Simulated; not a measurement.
Relaxation of C₂H₃F₂ (7 atoms, charge -1, multiplicity 1), to a largest force component of 0.02 eV/Å in at most 40 steps.

These are results of an electronic-structure code, RKS B3LYP-D4/def2-SVP, not measurements.

```xyz
7
Properties=species:S:1:pos:R:3
F -0.818 0.882 -1.454
C -0.916 -0.068 -0.313
C 0.462 -0.191 0.241
F 1.067 -1.465 -0.094
H -1.505 0.534 0.422
H 0.498 -0.213 1.342
H 1.212 0.522 -0.144
```

Question: Where does it end, and by what steps?

Answer: The run converged. Limits of this set-up: an anion without diffuse functions, the dipole of an ion depends on the origin. After 4 steps the energy has fallen by 0.086 eV; F1 moved furthest, 0.16 Å.

| step | energy less start (eV) | largest force component (eV/Å) | accepted |
| --- | --- | --- | --- |
| 0 | 0.0000 | 0.817 | yes |
| 1 | -0.0656 | 0.465 | yes |
| 2 | -0.0800 | 0.226 | yes |
| 3 | -0.0847 | 0.142 | yes |
| 4 | -0.0861 | 0.017 | yes |

```xyz
7
Properties=species:S:1:pos:R:3
F -0.825 0.731 -1.509
C -0.917 -0.036 -0.265
C 0.442 -0.212 0.239
F 1.122 -1.432 -0.195
H -1.424 0.657 0.450
H 0.421 -0.283 1.347
H 1.181 0.577 -0.068
```

Whether the end is a true minimum wasn't checked by a vibrational analysis.

Run time: 7.1 s on 1 thread of Intel(R) Xeon(R) 6975P-C (Granite Rapids), with other jobs on the host, peak memory 0.14 GiB.
